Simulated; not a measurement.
Compare A (`C/C=C(\F)CF`) with its isomer B (`FCC1(F)CC1`).

Gas-phase electronic energies from the program, PBE0-D4/def2-TZVP geometries. CCSD(T)/CBS adds triple-zeta CCSD(T) − MP2 to the extrapolated MP2 energy (def2 sets, frozen cores). Functionals use def2-TZVPP. B3LYP here is the variant with VWN-RPA as its local correlation; programs differ in this. Each species was taken in one conformer, which may not be the lowest.

Which is lower in electronic energy at CCSD(T)/CBS, and by how much? (Best estimate.)

The program gave: A, by 9.1 kcal/mol.

Give E(B) − E(A) in kcal/mol with B3LYP, r2SCAN-D4, PBE0-D4, HF/def2-TZVPP, CCSD/def2-TZVPP, CCSD(T)/def2-TZVPP, B2PLYP. (Best estimate.)

Computed: B3LYP 11.6, r2SCAN-D4 8.3, PBE0-D4 6.8, HF/def2-TZVPP 10.8, CCSD/def2-TZVPP 8.5, CCSD(T)/def2-TZVPP 8.8, B2PLYP 10.2. None reverses the order clearly.

Largest T1 diagnostic: 0.011.

From PBE to PBE0 (25 % exact exchange), in def2-TZVPP and without D4, E(B) − E(A) moves by −1.9 kcal/mol. In def2-TZVPP, CCSD(T) changes the Hartree–Fock value by −2.0 kcal/mol (the triples alone add +0.3 kcal/mol) and MP2 changes it by −3.9 kcal/mol.

Wall times of runs on species here (12 atoms): PBE0-D4/def2-TZVPP single point (2 runs), 2.4 to 4.9 s each; CCSD(T)/def2-TZVPP single point (2 runs), 3.7 to 8.4 min each. They ran on 4 threads of Arm Neoverse V2 (where recorded). Some hosts were shared, and the program was a development build.
